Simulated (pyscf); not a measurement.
Cl–In [singlet] + HCl → Cl–In [singlet] + HCl (four-centre exchange; singlet surface; Cl–In, Cl–H broken, Cl–In, Cl–H formed). Structures and frequencies: ωB97X-D3(BJ)/def2-SVP in PySCF. MP2 and CC: frozen core, UHF for open shells. ΔMP2 is the change of the MP2 total energy from the triple- to the quadruple-zeta basis. Energies in kcal/mol from the separated reactants.

| level | barrier | reaction energy |
|---|---|---|
| r²SCAN/def2-TZVP | -6.6 | 0.0 |
| PBE0-D3(BJ)/def2-TZVP | -5.6 | 0.0 |
| M06-2X/def2-TZVP | [?] | 0.0 |
| ωB97M-D3(BJ)/def2-TZVP | -1.1 | 0.0 |
| CCSD/def2-TZVPP | 2.7 | 0.0 |
| CCSD(T)/def2-TZVPP | 0.3 | 0.0 |
| CCSD(T)/def2-TZVPP + ΔMP2(QZVPP) | [?] | 0.0 |

**Question.** Fill in the missing entries.

**Answer.** 
- M06-2X/def2-TZVP, barrier: -3.3
- CCSD(T)/def2-TZVPP + ΔMP2(QZVPP), barrier: -1.2

On the reactant side the descent ends in a bound adduct, 8.4 kcal/mol under the separated species and 4.8 kcal/mol under the saddle at ωB97X-D3(BJ)/def2-TZVP. On the product side the descent ends in a bound adduct, 8.4 kcal/mol under the separated species and 4.8 kcal/mol under the saddle at ωB97X-D3(BJ)/def2-TZVP. At r²SCAN, PBE0-D3(BJ), M06-2X, ωB97M-D3(BJ), CCSD(T) + ΔMP2 (not at CCSD(T)/def2-TZVPP alone) the saddle lies under the separated reactants, which points to a path from their complex (located at ωB97X-D3(BJ) alone). At r²SCAN, PBE0-D3(BJ), M06-2X, ωB97M-D3(BJ), CCSD(T) + ΔMP2 the saddle lies under the separated products, which points to a path from their complex (located at ωB97X-D3(BJ) alone). At ωB97X-D3(BJ) the barrier from the zero used here is -3.6 kcal/mol. This is the saddle that the search found; another between the same sides may lie lower. The CCSD(T) − MP2 part came from the unnamed code, without density fitting, on the same reference. The frozen core leaves the outer d or s,p core shells of the metals and heavy elements correlated in the MP2 and CC values, and def2-TZVPP describes them poorly, which can shift differences by a few kcal/mol. Elements past Kr carry the def2 core potentials, without spin-orbit coupling.
